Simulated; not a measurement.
## Redistribution: C2H5NO + C2H2O → C2H4O2 + C2H3N

Species: C2H5NO (acetamide) `CC(N)=O`, singlet; C2H2O (ethynol) `C#CO`, singlet; C2H4O2 (acetic acid) `CC(=O)O`, singlet; C2H3N `C#CN`, singlet. The partners trade NH2 for OH; both sit on C, so the bond types are kept.

Shapes, held fixed at every level: PBE0-D4/def2-TZVP. Flexible molecules stand in one conformer, not always the lowest. Programs: an electronic-structure code. The zero-point and thermal change to 298 K, harmonic and unscaled (PBE0-D4/def2-TZVP), is +1.1 kJ/mol.

**Question.** Estimate ΔH(298 K) of this reaction.

**Answer.** The highest level, CCSD(T)/CBS estimate, gives ΔH(298 K) = -41.1 kJ/mol; the levels span -44.9 to -38.0. The column of differences is taken from that level and isn't an error. No measured value is set beside it here. The CBS estimate extrapolates MP2 from def2-TZVPP and def2-QZVPP and adds CCSD(T) − MP2 in the triple-zeta set, cores frozen.

```tsv
level	kind	ΔH(298 K) (kJ/mol)	less CCSD(T)/CBS estimate
HF/def2-SVP	Hartree–Fock	-44.9	-3.8
HF/def2-TZVPP	Hartree–Fock	-43.0	-1.9
B3LYP-D4/def2-TZVPP	global hybrid	-38.0	+3.1
BHLYP-D4/def2-TZVPP	global hybrid	-39.5	+1.6
wB97X-V/def2-TZVPP	range-separated hybrid	-39.9	+1.2
MP2/def2-TZVPP	perturbation theory	-42.2	-1.1
CCSD(T)/def2-TZVPP	coupled cluster or CI	-42.0	-0.9
CCSD(T)/CBS estimate	coupled cluster or CI	-41.1	0.0
```

Cost: 24 of the runs behind this (inputs of 5 to 9 atoms) took 0.3 to 54 s of wall time each (median 1.7 s), on 2 to 4 threads of Arm Neoverse V1 or Arm Neoverse V2 (where recorded). Some hosts were shared with other jobs. The program was a development build.
